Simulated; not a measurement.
## hcp Hf

Computed with HSE06 (PAW).

Settings: plane-wave cutoff 500 eV, 2×2×3 k mesh (along the axes of the cell as run), Fermi–Dirac smearing 0.1 eV, cell of 64 sites, scalar-relativistic PAW data made under PBE.

Cell: relaxed at this level.

```
Quantity                                     Result
------------------------------------------  -------
vacancy formation energy                    2.90 eV
vacancy formation energy before relaxation  2.91 eV
```

Note: the k mesh is coarse; hybrids on metals are sensitive to the k mesh and can open a false gap; energies are extrapolated to zero smearing, and mesh and cell size move such values by some hundredths of an eV or more.

Spin–orbit coupling is not included.

The computed numbers hold no vibrational or temperature effects.
